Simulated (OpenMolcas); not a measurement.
**CH2F2 (difluoromethane): a chain of runs**

Wanted: the energy (HF/ANO-RCC-MB), then a single-point energy (CASSCF(2,2)/ANO-RCC-VDZP), then an energy scan (CASPT2(2,2)/ANO-RCC-VDZP), then an energy scan (SC-NEVPT2(2,2)/ANO-RCC-VDZP), then the energy along one coordinate (MC-PDFT[tPBE](2,2)/ANO-RCC-VDZP) of CH2F2 (difluoromethane). 

The calculation is run with OpenMolcas 26.06.

### Step 1. The structure to begin with

CH2F2: 5 atoms, total charge 0, spin state singlet. As SMILES, `FCF`. The shape is that of a PBE0-D4/def2-TZVP optimisation.

Bond lengths: F1–C2 1.351 Å, C2–F3 1.351 Å, C2–H4 1.093 Å, C2–H5 1.094 Å. Angles: F1–C2–F3 108.6°, F1–C2–H4 108.8°, F1–C2–H5 108.8°, F3–C2–H4 108.8°, F3–C2–H5 108.8°, H4–C2–H5 113.0°.

### Step 2. The energy at HF/ANO-RCC-MB (DKH2) (run 1)

struct.xyz

```xyz
5

F     -1.073300     0.191200     0.698300
C      0.010100    -0.016900    -0.082300
F      1.090500    -0.179200     0.713200
H     -0.142700    -0.932900    -0.659500
H      0.165300     0.864200    -0.711100
```

step1.input

```
>>> EXPORT MOLCAS_PRINT=2

&GATEWAY
  Coord=struct.xyz
  Basis=ANO-RCC-MB
  Group=NoSym

&SEWARD

&SCF
  PrOrbitals=0

&LOCALISATION
  Occupied
  Freeze
  Pipek-Mezey

&LOCALISATION
  FileOrb=$Project.LocOrb
  Virtual
  Pipek-Mezey
```

Command:

```sh
$ export MOLCAS_MEM=1860
$ pymolcas step1.input > step1.log
```

Output (excerpt; [...] marks lines left out):

```text
--- Start Module: gateway ---
[...]
--- Stop Module: gateway /rc=_RC_ALL_IS_WELL_ ---
[...]
      Basis functions           17
[...]
       Convergence after   9 Iterations
[...]
::    Total SCF energy                               -237.9529739350
[...]
      Total spin, S                                     0.0000000000
[...]
      Total electronic charge=   26.000000
      Total            charge=   -0.000000
[...]
      Dipole Moment (debye):
      Origin of the operator (angstrom)=    0.0091   -0.0008    0.4700
                   X=  4.3791E-03               Y= -6.6323E-02               Z= -2.2852E+00           Total=  2.2861E+00
      Quadrupole Moment (debye*angstrom):
[...]
--- Start Module: localisation ---
[...]
--- Stop Module: localisation /rc=_RC_ALL_IS_WELL_ ---
--- Start Module: localisation ---
[...]
--- Stop Module: localisation /rc=_RC_ALL_IS_WELL_ ---
[...]
```

Wall time 2.3 s (1 thread of Arm Neoverse V1, shared host); peak memory 0.37 GiB.

### Step 3. A single-point energy at CASSCF(2,2)/ANO-RCC-VDZP (DKH2) (run 2)

struct.xyz is that of step 2.

step2.inp

```
&GATEWAY
Coord
struct.xyz
Basis
ANO-RCC-MB
Group
NoSym
&SEWARD
&RASSCF
FileOrb
$CurrDir/step1.LocOrb
Alter
2
1 6 13
1 14 17
Spin
1
Nactel
2 0 0
Inactive
12
Ras2
2
OrbListing
Nothing
>>> COPY $Project.RunFile RUNFIL1
>>> COPY $Project.RasOrb INPORB
&GATEWAY
Coord
struct.xyz
Basis
ANO-RCC-VDZP
Group
NoSym
&SEWARD
>>> COPY $Project.RunFile RUNFIL2
&EXPBAS
&RASSCF
FileOrb
$Project.ExpOrb
Spin
1
Nactel
2 0 0
Inactive
12
Ras2
2
OrbListing
Nothing
OrbAppear
Compact
```

Command:

```sh
$ export MOLCAS_MEM=1860
$ pymolcas step2.inp > step2.log
```

Output (excerpt; [...] marks lines left out):

```text
--- Start Module: gateway ---
[...]
      Basis functions           17
[...]
      Number of active orbitals                  2
[...]
      Spin quantum number                      0.0
[...]
      Active orbitals                            2
[...]
      Number of CSFs                             3
[...]
      Number of root(s) required                 1
[...]
      Convergence after 10 iterations
[...]
      printout of CI-coefficients larger than  0.05 for root  1
      energy=    -237.967250
      conf/sym  11     Coeff  Weight
             1  20   0.99546 0.99094
             3  02  -0.09520 0.00906
      Natural orbitals and occupation numbers for root  1
      sym 1:   1.981875   0.018125
      ************************************************************************************************************************
      *                                                    Final results                                                     *
[...]
::    RASSCF root number  1 Total energy:   -237.96725002
[...]
      Basis functions           52
[...]
      Convergence after 13 iterations
[...]
::    RASSCF root number  1 Total energy:   -238.20121065
[...]
      Total electronic charge=   26.000000
      Total            charge=   -0.000000
[...]
```

It took 6.6 s on 1 thread of Arm Neoverse V1, shared host; peak memory 0.39 GiB.

### Step 4. An energy scan at CASPT2(2,2)/ANO-RCC-VDZP (DKH2, ipea shift 0.25 Eh, pt2 variant SS) (run 3)

step3.input

```
* CH2F2 CASPT2
>>> EXPORT MOLCAS_PRINT=2
>>> COPY $CurrDir/step2.RasOrb $Project.RasOrb
>>> ForEach K in (1, 2, 3, 4, 5, 6, 7, 8, 9)
&GATEWAY
Coord=$CurrDir/point$K.xyz
Basis=ANO-RCC-VDZP
Group=NoSym
&SEWARD
&RASSCF
FileOrb=$Project.RasOrb
Spin=1
Nactel=2 0 0
Inactive=12
Ras2=2
OrbListing=Nothing
OrbAppear=Compact
&CASPT2
Imaginary=0.2
Frozen=3
>>> EndDo
```

Command:

```sh
$ export MOLCAS_MEM=1860
$ pymolcas step3.input > step3.log
```

Output:

```text
--- Start Module: gateway ---

                                              &GATEWAY

                       available to each process: 1.9 GB of memory, 1 thread

++    Symmetry information:
      ---------------------

                    Character Table for C1

                             E
                    a        1  x, y, xy, Rz, z, xz, Ry, yz, Rx, I
--

++    Basis set information:
      ----------------------

      Basis set label: F.ANO-RCC...3S2P1D.

      Electronic valence basis set:
      ------------------
      Associated Effective Charge   9.000000 au
      Associated Actual Charge      9.000000 au
      Nuclear Model: Point charge

      Shell  nPrim  nBasis  Cartesian Spherical Contaminant
         s      14       3        X
         p       9       2        X
         d       4       1                 X

      Basis set label: C.ANO-RCC...3S2P1D.

      Electronic valence basis set:
      ------------------
      Associated Effective Charge   6.000000 au
      Associated Actual Charge      6.000000 au
      Nuclear Model: Point charge

      Shell  nPrim  nBasis  Cartesian Spherical Contaminant
         s      14       3        X
         p       9       2        X
         d       4       1                 X

      Basis set label: F.ANO-RCC...3S2P1D.

      Electronic valence basis set:
      ------------------
      Associated Effective Charge   9.000000 au
      Associated Actual Charge      9.000000 au
      Nuclear Model: Point charge

      Shell  nPrim  nBasis  Cartesian Spherical Contaminant
         s      14       3        X
         p       9       2        X
         d       4       1                 X

      Basis set label: H.ANO-RCC...2S1P.

      Electronic valence basis set:
      ------------------
      Associated Effective Charge   1.000000 au
      Associated Actual Charge      1.000000 au
      Nuclear Model: Point charge

      Shell  nPrim  nBasis  Cartesian Spherical Contaminant
         s       8       2        X
         p       4       1        X
--

++    Molecular structure info:
      -------------------------

                    ************************************************
                    **** Cartesian Coordinates / bohr, angstrom ****
                    ************************************************

     Center  Label                x              y              z                     x              y              z
        1      F1              -2.057139       0.188096       1.210445             -1.088591       0.099536       0.640540
        2      C2              -0.009810      -0.205156      -0.264675             -0.005191      -0.108564      -0.140060
        3      F3               2.031851      -0.511859       1.238602              1.075209      -0.270864       0.655440
        4      H4              -0.269664      -1.762926      -1.246274             -0.142700      -0.932900      -0.659500
        5      H5               0.283476       1.459881      -1.452935              0.150009       0.772536      -0.768860

                    ***************************************
                    *    InterNuclear Distances / bohr    *
                    ***************************************

               1 F1            2 C2            3 F3            4 H4            5 H5
    1 F1       0.000000
    2 C2       2.553857        0.000000
    3 F3       4.148562        2.553876        0.000000
    4 H4       3.610682        1.859491        3.610644        0.000000
    5 H5       3.766897        2.066477        3.766822        3.276455        0.000000

                    *******************************************
                    *    InterNuclear Distances / angstrom    *
                    *******************************************

               1 F1            2 C2            3 F3            4 H4            5 H5
    1 F1       0.000000
    2 C2       1.351443        0.000000
    3 F3       2.195324        1.351453        0.000000
    4 H4       1.910690        0.984000        1.910670        0.000000
    5 H5       1.993356        1.093533        1.993316        1.733825        0.000000

                    **************************************
                    *    Valence Bond Angles / degree    *
                    **************************************
                          Atom centers                 Phi
                      1 F1       2 C2       3 F3       108.63
                      1 F1       2 C2       4 H4       108.78
                      1 F1       2 C2       5 H5       108.77
                      3 F3       2 C2       4 H4       108.77
                      3 F3       2 C2       5 H5       108.77
                      4 H4       2 C2       5 H5       113.03
--

            Nuclear Potential Energy             78.01279961 au

--- Stop Module: gateway /rc=_RC_ALL_IS_WELL_ ---

--- Start Module: seward ---

                                              &SEWARD

                       available to each process: 1.9 GB of memory, 1 thread

[... 130 lines left out ...]
      Convergence after 10 iterations
[... 12 lines left out ...]
      conf/sym  11     Coeff  Weight
[... 14 lines left out ...]
      RASSCF energy for state  1                   -238.19093478
[... 42 lines left out ...]
      Dipole Moment (debye):
[... 103 lines left out ...]
      Imaginary shift                            0.20
[... 51 lines left out ...]
      Total energy:            -238.6973862212
[... 277 lines left out ...]
                                         RASSCF iterations: Energy and convergence statistics
[... 21 lines left out ...]
      energy=    -238.201207
[... 11 lines left out ...]
++    Final optimization conditions:
[... 17 lines left out ...]
      Von Neumann Entropy (Root   1) =  0.07538
[... 90 lines left out ...]
 ###    WARNING: User changed nr of frozen orbitals.                         ###
[... 88 lines left out ...]
      Reference energy:        -238.2012068777
[... 212 lines left out ...]
      Nuclear repulsion energy =   76.99380611
[... 89 lines left out ...]
      printout of CI-coefficients larger than  0.05 for root  1
[... 9 lines left out ...]
      *                                                    Final results                                                     *
[... 19 lines left out ...]
::    RASSCF root number  1 Total energy:   -238.19607323
[... 79 lines left out ...]
      Spin density orbitals for root   1 are written to the SPDORB.1 file
[... 98 lines left out ...]
  FINAL CASPT2 RESULT:
[... 25 lines left out ...]
::    CASPT2 Root  1     Total energy:   -238.70175099
[... 275 lines left out ...]
      Note: transformation to natural orbitals
[... 8 lines left out ...]
      Natural orbitals and occupation numbers for root  1
[... 20 lines left out ...]
      Final state energy(ies):
[... 81 lines left out ...]
      Natural orbitals for root   1 are written to the RASORB.1 file
[... 72 lines left out ...]
 Compute H0 matrices for state    1
[... 34 lines left out ...]
      Reference weight:           0.88624
[... 285 lines left out ...]
      Convergence after  9 iterations
[... 12 lines left out ...]
      conf/sym  11     Coeff  Weight
[... 14 lines left out ...]
      RASSCF energy for state  1                   -238.14001539
[... 42 lines left out ...]
      Dipole Moment (debye):
[... 103 lines left out ...]
      Imaginary shift                            0.20
[... 49 lines left out ...]
      Total energy:            -238.6448958577
[... 274 lines left out ...]
                                         RASSCF iterations: Energy and convergence statistics
[... 21 lines left out ...]
      energy=    -238.100574
[... 11 lines left out ...]
++    Final optimization conditions:
[... 17 lines left out ...]
      Von Neumann Entropy (Root   1) =  0.41070
[... 90 lines left out ...]
 ###    WARNING: User changed nr of frozen orbitals.                         ###
[... 87 lines left out ...]
      Reference energy:        -238.1005741482
[... 209 lines left out ...]
      Nuclear repulsion energy =   74.40114089
[... 89 lines left out ...]
      printout of CI-coefficients larger than  0.05 for root  1
[... 9 lines left out ...]
      *                                                    Final results                                                     *
[... 19 lines left out ...]
::    RASSCF root number  1 Total energy:   -238.06817080
[... 79 lines left out ...]
      Spin density orbitals for root   1 are written to the SPDORB.1 file
[... 96 lines left out ...]
  FINAL CASPT2 RESULT:
[... 25 lines left out ...]
::    CASPT2 Root  1     Total energy:   -238.57141323
[... 272 lines left out ...]
      Note: transformation to natural orbitals
[... 8 lines left out ...]
      Natural orbitals and occupation numbers for root  1
[... 20 lines left out ...]
      Final state energy(ies):
[... 81 lines left out ...]
      Natural orbitals for root   1 are written to the RASORB.1 file
[... 72 lines left out ...]
 Compute H0 matrices for state    1
[... 32 lines left out ...]
      Reference weight:           0.88458
[... 284 lines left out ...]
      Convergence after  7 iterations
[... 12 lines left out ...]
      conf/sym  11     Coeff  Weight
[... 14 lines left out ...]
      RASSCF energy for state  1                   -238.03914153
[... 42 lines left out ...]
      Dipole Moment (debye):
[... 11 lines left out ...]
      LoProp population analysis for root number:  1
      -----------------------------------------------

++    LoProp analysis:
      ----------------

++    Static properties:
      ------------------

      LoProp Charges per center

                   F1       C2       F3       H4       H5
      Nuclear      9.0000   6.0000   9.0000   1.0000   1.0000
      Electronic  -9.3030  -5.5099  -9.3031  -1.0014  -0.8826

      Total       -0.3030   0.4901  -0.3031  -0.0014   0.1174
--

      Natural Bond Order analysis for root number:  1

++    Natural Bond Order analysis
      ---------------------------
      Based on LoProp computed density
      -------------------------------------------------------------------------------------
      Atom A       Atom B       Bond Order
      -------------------------------------------------------------------------------------
      NBO located      1.000 non-bonded electrons on atom F1
      NBO located      0.982 non-bonded electrons on atom F1
      NBO located      0.997 non-bonded electrons on atom C2
      NBO located      1.000 non-bonded electrons on atom F3
      NBO located      0.973 non-bonded electrons on atom F3
      The remaining    8.776 electrons are to be considered as diffuse
--

--

      Average orbitals are written to the RASORB file
      Natural orbitals for root   1 are written to the RASORB.1 file
      Spin density orbitals for root   1 are written to the SPDORB.1 file

--- Stop Module: rasscf /rc=_RC_ALL_IS_WELL_ ---
--- Module rasscf spent 1 second ---

--- Start Module: caspt2 ---

                                              &CASPT2

                       available to each process: 1.9 GB of memory, 1 thread

 ###############################################################################
 ###    WARNING: User changed nr of frozen orbitals.                         ###
 ###############################################################################

++    Wave function specifications:
      -----------------------------

      Number of closed shell electrons          18
      Number of electrons in active shells       2
      Max number of holes in RAS1 space          0
      Max number of electrons in RAS3 space      0
      Number of inactive orbitals                9
      Number of active orbitals                  2
      Number of secondary orbitals              38
      Spin quantum number                      0.0
      State symmetry                             1
      Number of CSFs                             3
      Number of CASSCF root(s) available         1
      CASPT2 state passed to geometry opt.       1
      A file JOBMIX will be created
      This is a CASSCF or RASSCF reference function
--

++    Orbital specifications:
      -----------------------

      Symmetry species                           1
                                                 a
      Frozen orbitals                            3
      Inactive orbitals                          9
      Active orbitals                            2
      Secondary orbitals                        38
      Deleted orbitals                           0
      Number of basis functions                 52
--

++    CASPT2 specifications:
      ----------------------

      Type of calculation                        SS-CASPT2
      Fock operator                              state-specific
      IPEA shift                                 0.25
      Real shift                                 0.00
      Imaginary shift                            0.20
      The input orbitals will be transformed to quasi-canonical
--

--------------------------------------------------------------------------------
 Estimated memory requirements:
  POLY3 :                   250070
  RHS:                      288147
  SIGMA :                   316690
  PRPCTL:                        0
 Available workspace:    232489168

++ CASPT2 computation for group   1

********************************************************************************
 Multi-State initialization phase begins for group   1
--------------------------------------------------------------------------------
********************************************************************************
 Compute H0 matrices for state    1
--------------------------------------------------------------------------------
--------------------------------------------------------------------------------
 H0 matrices have been computed.

********************************************************************************
  CASPT2 EQUATION SOLUTION
--------------------------------------------------------------------------------

  Total nr of CASPT2 parameters:
   Before reduction:       97010
   After  reduction:       93049

 Variance of |WF0>:       2.3372421346

 The contributions to the second order correlation energy in atomic units.
-----------------------------------------------------------------------------------------------------------------------------
  IT.      VJTU        VJTI        ATVX        AIVX        VJAI        BVAT        BJAT        BJAI        TOTAL       RNORM
-----------------------------------------------------------------------------------------------------------------------------
   1     0.000000   -0.000046   -0.000000   -0.004829   -0.023090   -0.000161   -0.031188   -0.438172   -0.497487    0.001300
   2     0.000000   -0.000047   -0.000000   -0.004872   -0.023107   -0.000162   -0.031207   -0.438191   -0.497586    0.000153
   3     0.000000   -0.000047   -0.000000   -0.004873   -0.023106   -0.000162   -0.031205   -0.438188   -0.497582    0.000014
   4     0.000000   -0.000047   -0.000000   -0.004873   -0.023106   -0.000162   -0.031205   -0.438188   -0.497581    0.000001
-----------------------------------------------------------------------------------------------------------------------------

  FINAL CASPT2 RESULT:

      Reference energy:        -238.0391415349
      E2 (Non-variational):      -0.4975806681
      Shift correction:          -0.0016188042
      E2 (Variational):          -0.4991994723
      Total energy:            -238.5383410072
      Residual norm:              0.0000001322
      Reference weight:           0.88533

      Contributions to the CASPT2 correlation energy
      Active & Virtual Only:         -0.0001616832
      One Inactive Excited:          -0.0360781753
      Two Inactive Excited:          -0.4613408097

++ Denominators, etc.
--------------------------------------------------------------------------------------------------------------
 Report on small energy denominators, large coefficients, and large energy contributions.
CASE  SYMM ACTIVE-MIX  NON-ACTIVE INDICES          DENOMINATOR     RHS VALUE       COEFFICIENT     CONTRIBUTION
--

   (Skipping property calculation,
    use PROP keyword to activate)
--

  Total CASPT2 energies:
::    CASPT2 Root  1     Total energy:   -238.53834101

  A NEW JOBIPH FILE NAMED 'JOBMIX' IS PREPARED.
********************************************************************************
--- Stop Module: caspt2 /rc=_RC_ALL_IS_WELL_ ---

>>> END FOREACH

.##################.
.# Happy landing! #.
.##################.

    Timing: Wall=38.97 User=32.57 System=6.29
```

Wall time 40 s (1 thread of Arm Neoverse V1, shared host); peak memory 0.39 GiB.

The scan, from its lowest point:

```tsv
H4–C2 (Å)	energy (kJ/mol)
0.984	25.9
1.093	0.0
1.203	14.4
1.367	70.8
1.585	163.7
1.859	268.6
2.187	356.6
2.624	416.8
3.280	443.5
```

(Continued in part 2 of 3.)
